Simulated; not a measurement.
Input file:

```yaml
crystal:
  periodic: [false, false, false]
  atoms:
    - {symbol: Si, position_ang: [0.000000, 0.002226, 0.578913]}
    - {symbol: B, position_ang: [0.000000, 0.009535, -1.431686]}
    - {symbol: H, position_ang: [0.000000, 1.346599, 1.215161]}
    - {symbol: H, position_ang: [1.202159, -0.741487, 1.057205]}
    - {symbol: H, position_ang: [-1.202159, -0.741487, 1.057205]}
    - {symbol: H, position_ang: [0.000000, 1.007209, -2.089573]}
    - {symbol: H, position_ang: [0.000000, -1.035128, -2.014932]}
basis:
  gaussian: {orbitals: cc-pVDZ, fitting: {mean_field: def2-universal-jkfit}}
total_charge: 1
magnetization: {spin_polarized: false, initial_magnetization: 1}
correlation: {method: bccd, electrons: outside_noble_gas}
```

```sh
$ dft run in.yaml --threads 1 --pin off --events-out ev --progress --plain --max-ram 2393MiB
```

Log:

```
293 factors; integrals over basis functions are off by at most 3.5e-1 eV
mean field evaluation 1: about -8600.6388 eV, gradient 1.2e1 eV
mean field evaluation 2: about -8601.5460 eV, gradient 3.4e0 eV
mean field evaluation 4: about -8601.6685 eV, gradient 2.3e-1 eV
mean field evaluation 8: about -8601.5461 eV, gradient 3.4e0 eV
mean field evaluation 16: about -8601.6223 eV, gradient 1.5e0 eV
mean field evaluation 32: about -8600.3954 eV, gradient 3.8e0 eV
mean field evaluation 64: about -8599.7826 eV, gradient 9.9e-1 eV
mean field evaluation 96: about -8591.8517 eV, gradient 5.7e0 eV
mean field -8601.66954338 eV, -316.1055252983 hartree, gradient 2.1e-6 eV, S^2 0.750000; 6 other end points of the search recorded, 0 dependent functions left out
mean field evaluation 128: about -8601.7259 eV, gradient 7.4e-1 eV
determinant -8601.66954338 eV, -316.1055252983 hartree, with singles and doubles -8607.48128326 eV, -316.3191027994 hartree
determinant -8599.99013958 eV, -316.0438083467 hartree, with singles and doubles -8606.18964967 eV, -316.2716361405 hartree
determinant -8599.78816963 eV, -316.0363860882 hartree, with singles and doubles -8605.92666700 eV, -316.2619717055 hartree
determinant -8599.58415641 eV, -316.0288887407 hartree, with singles and doubles -8606.04913429 eV, -316.2664722955 hartree
6 core orbitals not correlated: weight in the atoms' cores, before any rotation towards them, 1.000 or more for the frozen orbitals, at most 0.000 for the correlated occupied ones
reference -8601.66954338 eV, -316.1055252983 hartree; 6, 5 occupied and 45, 46 virtual orbitals, 293 factors
second order -4.50098209 eV of doubles, -0.04264113 eV of singles
cycle   1  -5.80810287 eV  change    3.6e-3 eV  update   6.8e-3
cycle   2  -5.80566981 eV  change    2.4e-3 eV  update   1.5e-3
cycle   3  -5.80486190 eV  change    8.1e-4 eV  update   9.6e-4
cycle   4  -5.80481780 eV  change    4.4e-5 eV  update   5.7e-4
cycle   5  -5.80499035 eV  change   -1.7e-4 eV  update   4.1e-4
cycle   6  -5.80503817 eV  change   -4.8e-5 eV  update   3.1e-4
cycle   7  -5.80505117 eV  change   -1.3e-5 eV  update   2.0e-4
cycle   8  -5.80499568 eV  change    5.5e-5 eV  update   8.4e-5
cycle   9  -5.80496366 eV  change    3.2e-5 eV  update   3.0e-5
cycle  10  -5.80496460 eV  change   -9.5e-7 eV  update   1.2e-5
Total energy: -8607.47450799 eV, -316.3188538127 hartree
```

Ran on 1 thread of Arm Neoverse V1, shared host: 3.7 s wall, 0.19 GiB peak host memory.
